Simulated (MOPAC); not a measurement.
**C3H4F2 (SMILES C/C(F)=C\F): PM3**

What is the vertical ionisation energy of C3H4F2 at PM3? 

The calculation is run with MOPAC 23.2.5.

1 further run of the same task is left out (set aside as unsound or not needed).

### Step 1. The molecule

C3H4F2 has 9 atoms, charge 0, and is taken as a singlet. SMILES: `C/C(F)=C\F`. Geometry: optimised at PM3.

Bond lengths: C1–C2 1.489 Å, C2–F3 1.345 Å, C2–C4 1.352 Å, C4–F5 1.335 Å, C1–H6 1.097 Å, C1–H7 1.098 Å, C1–H8 1.098 Å, C4–H9 1.093 Å. Some angles: C1–C2–F3 115.4°, C1–C2–C4 126.0°, F3–C2–C4 118.6°, C2–C4–F5 121.6°, C2–C1–H6 111.7°, C2–C1–H7 110.7°, C2–C1–H8 110.7°, C2–C4–H9 125.5°, F5–C4–H9 112.9°, H6–C1–H7 108.0°.

### Step 2. Vibrational wavenumbers at PM3

The input, run.mop:

```
PM3 FORCE THERMO SINGLET THREADS=1 AUX(PRECISION=6)
frequencies of C3H4F2
CC(F)=CF
C     -0.083913 +1    -0.907732 +1    -0.704293 +1
C      0.495608 +1     0.192003 +1     0.114603 +1
F      1.835189 +1     0.300162 +1     0.070442 +1
C     -0.198834 +1     1.066414 +1     0.877581 +1
F     -1.529755 +1     1.014417 +1     0.965160 +1
H     -1.176469 +1    -0.946522 +1    -0.616848 +1
H      0.316121 +1    -1.880339 +1    -0.387439 +1
H      0.166646 +1    -0.774607 +1    -1.765363 +1
H      0.235820 +1     1.871457 +1     1.475982 +1
```

Run with:

```bash
$ mopac run.mop
```

run.out:

```text
MOPAC v23.2.5
PM3 CALCULATION RESULTS
[...]
           Empirical Formula: C3 H4 F2  =     9 atoms
      MOLECULAR POINT GROUP   :   Cs
[...]
 DIPOLE           X         Y         Z       TOTAL
 POINT-CHG.    -0.505     0.031    -0.000     0.506
 HYBRID         0.043     0.030     0.000     0.052
 SUM           -0.462     0.060    -0.000     0.466
          GRADIENT NORM =   0.01840
[...]
         ENERGY IS NOT MEANINGFULL. ZERO POINT ENERGY PRINTED
[...]
 FREQUENCY           -35.31         C 1 -- H 8         +33.9% (-99.9%)      0.1%
[...]
 FREQUENCY           286.00         C 4 -- F 5         +40.7% (134.0%)      0.0%
[...]
 FREQUENCY          3038.07         C 4 -- H 9         +96.6% ( 99.9%)     99.9%
[...]
 FREQUENCY          3080.32         C 1 -- H 8         +49.1% ( 72.2%)     97.4%
[...]
 FREQUENCY          3089.34         C 1 -- H 6         +62.0% ( 81.3%)     98.8%
[...]
 FREQUENCY          3176.19         C 1 -- H 6         +36.7% ( 58.3%)     97.6%
[...]
   TEMP. (K)   PARTITION FUNCTION   H.O.F.    ENTHALPY  HEAT CAPACITY ENTROPY
                                   KCAL/MOL   CAL/MOLE    CAL/K/MOL  CAL/K/MOL
 298.00  VIB.     0.1531D+02                  1625.9174    11.4019    10.8785
         ROT.     0.9146D+05                   888.2803     2.9808    25.6818
         INT.     0.1400D+07                  2514.1977    14.3827    36.5603
         TRA.     0.6668D+27                  1480.4672     4.9680    38.9775
         TOT.                      -81.294    3994.6649    19.3508    75.5378
 200.00  VIB.     0.6298D+01                   708.4375     7.3293     7.1990
         ROT.     0.5028D+05                   596.1613     2.9808    24.4932
[...]
           FORCE CONSTANT IN CARTESIAN COORDINATES (Millidynes/A)
    ATOM   CHEMICAL       X               Y               Z
   NUMBER   SYMBOL  FORCE CONSTANT  FORCE CONSTANT  FORCE CONSTANT
      1       C        8.781245        8.673380        7.941700
      2       C       12.021661       15.820736        2.342968
      3       F        2.790997        8.755723        0.324712
      4       C       11.851130       16.184666        1.853531
      5       F        2.059982        9.274944        0.288164
      6       H        1.331341        4.837439        0.640316
      7       H        1.219857        1.721771        3.769002
      8       H        1.220263        1.723262        3.767106
      9       H        5.048313        0.699611        0.308941
[...]
 * JOB ENDED NORMALLY *
[...]
```

Wall time 0.12 s (1 thread of Arm Neoverse N1, shared host).

### Step 3. The doublet cation: a single-point energy at PM3

The input, mol.mop:

```
PM3 DOUBLET 1SCF DISP CHARGE=1 AUX(PRECISION=6) THREADS=1


C     -0.083913 +1    -0.907732 +1    -0.704293 +1
C      0.495608 +1     0.192003 +1     0.114603 +1
F      1.835189 +1     0.300162 +1     0.070442 +1
C     -0.198834 +1     1.066414 +1     0.877581 +1
F     -1.529755 +1     1.014417 +1     0.965160 +1
H     -1.176469 +1    -0.946522 +1    -0.616848 +1
H      0.316121 +1    -1.880339 +1    -0.387439 +1
H      0.166646 +1    -0.774607 +1    -1.765363 +1
H      0.235820 +1     1.871457 +1     1.475982 +1
```

Run with:

```bash
$ mopac mol.mop
```

mol.out:

```text
MOPAC v23.2.5
PM3 CALCULATION RESULTS
[...]
           Empirical Formula: C3 H4 F2  =     9 atoms
      MOLECULAR POINT GROUP   :   Cs
[...]
     SCF FIELD WAS ACHIEVED
[...]
                              SUM =        148.98366 KCAL/MOL = FINAL HEAT OF FORMATION
          TOTAL ENERGY            =      -1287.46403 EV
          ELECTRONIC ENERGY       =      -3445.90801 EV
          CORE-CORE REPULSION     =       2158.44399 EV
          COSMO AREA              =        106.01 SQUARE ANGSTROMS
          COSMO VOLUME            =         89.98 CUBIC ANGSTROMS
          IONIZATION POTENTIAL    =         17.613977 EV
          ALPHA SOMO LUMO (EV)    =        -17.614 -7.631
          BETA  SOMO LUMO (EV)    =        -19.542 -9.785
          NO. OF ALPHA ELECTRONS  =         15
          NO. OF BETA  ELECTRONS  =         14
          MOLECULAR WEIGHT        =         78.0614         POINT GROUP:  Cs
[...]
                             CARTESIAN COORDINATES
   1    C       -0.083913000    -0.907732000    -0.704293000
   2    C        0.495608000     0.192003000     0.114603000
   3    F        1.835189000     0.300162000     0.070442000
   4    C       -0.198834000     1.066414000     0.877581000
   5    F       -1.529755000     1.014417000     0.965160000
   6    H       -1.176469000    -0.946522000    -0.616848000
   7    H        0.316121000    -1.880339000    -0.387439000
   8    H        0.166646000    -0.774607000    -1.765363000
   9    H        0.235820000     1.871457000     1.475982000
           Empirical Formula: C3 H4 F2  =     9 atoms
      MOLECULAR POINT GROUP   :   Cs
[...]
              NET ATOMIC CHARGES AND DIPOLE CONTRIBUTIONS
  ATOM NO.   TYPE          CHARGE      No. of ELECS.   s-Pop       p-Pop
    1          C          -0.156460        4.1565     1.13988     3.01658
    2          C           0.292685        3.7073     1.21732     2.49000
    3          F           0.006170        6.9938     1.77088     5.22295
    4          C           0.256409        3.7436     1.20478     2.53881
    5          F           0.016079        6.9839     1.76680     5.21712
    6          H           0.111468        0.8885     0.88853
    7          H           0.150044        0.8500     0.84996
    8          H           0.150474        0.8495     0.84953
    9          H           0.173130        0.8269     0.82687
 DIPOLE           X         Y         Z       TOTAL
 POINT-CHG.    -0.120    -0.201    -0.153     0.280
 HYBRID         0.055     0.072     0.051     0.104
 SUM           -0.065    -0.130    -0.102     0.177
[...]
                    (S**2)  =    0.753825
[...]
 * JOB ENDED NORMALLY *
[...]
```

It took 0.04 s on 1 thread of Arm Neoverse N1, shared host.

### Step 4. Results

At PM3:

| quantity | value |
| --- | --- |
| run 2, PM3: heat of formation | -81.3 kcal/mol |
| run 2, PM3: lowest harmonic wavenumber | 35i cm⁻¹ (imaginary) |
| run 2, PM3: highest harmonic wavenumber | 3176 cm⁻¹ |
| doublet cation: total energy | -47.31343 Eh |
| doublet cation: HOMO energy (over α and β) | -17.61 eV |
| doublet cation: LUMO energy (over α and β) | -9.79 eV |
| doublet cation: heat of formation | 149.0 kcal/mol |
| doublet cation: ⟨S²⟩ | 0.754 |
| vertical ionisation energy (to the doublet cation) | 9.986 eV |

Removing an electron at fixed nuclei costs 9.99 eV (230 kcal/mol). 1 mode is imaginary (lowest 35i cm⁻¹); so small a value may be numerical noise or a very soft motion.
